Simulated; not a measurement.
Reactions of `CSC(C)(F)F`.

Computed with an electronic-structure code on PBE0-D4/def2-TZVP structures; ΔE is electronic, products minus reactants. CBS: MP2 limit from def2 TZ/QZ plus the TZ coupled-cluster correction, frozen cores. This one scheme is used for every species, atoms too. For atomizations the MP2-based limit and the directly extrapolated one differ by several kJ/mol either way, and by 10 to 25 for some Ge, Se and Sn compounds, so smaller differences from it don't rank the levels. Functionals use def2-TZVPP. B3LYP here is the variant with VWN-RPA as its local correlation; programs differ in this. No spin–orbit coupling; open shells (•) take unrestricted orbitals. Spin–orbit coupling would lower the free atoms: a little for C, F, S. One conformer a species, not always the lowest.

```csv
reaction,PBE-D4 (eV),r2SCAN-D4 (eV),CCSD/CBS(def2) (eV),B3LYP-D4 (eV)
`CSC(C)(F)F` + H₂O → `CC(O)(F)F` + CH₃SH,-0.25,-0.33,-0.28,-0.30
`CSC(C)(F)F` + CH₃OH → `COC(C)(F)F` + CH₃SH,-0.21,-0.30,-0.28,-0.27
`CSC(C)(F)F` + H₂ → `CSC(C)F` + H–F,-0.59,-0.53,-0.77,-0.63
`CSC(C)(F)F` → 3 C• + 2 F• + 6 H• + S•,48.63,47.52,46.45,47.12
`CSC(C)(F)F` → `F[C]F` + `CSC`,2.78,2.88,2.70,2.68
`CSC(C)(F)F` + H–F → `CSC(F)(F)F` + CH₄,-0.01,-0.07,0.14,0.00
```

Q: Give the CCSD(T)/CBS values in the same order. (Best estimate.)

A: Computed: -0.23, -0.25, -0.73, 47.23, 2.72, 0.16 eV.

Largest T1 diagnostic: 0.017, for `F[C]F`.

Wall times of runs on species here (2 to 12 atoms): PBE0-D4/def2-TZVPP single point (13 runs), 0.05 to 3.9 s each; PBE0-D4/def2-TZVP vibrational analysis (11 runs), 0.15 s to 5.2 min each. They ran on 2 to 4 threads of various AMD EPYC, Arm Neoverse and Intel Xeon processors (where recorded). Some hosts were shared, so the times are rough. The program was a development build.
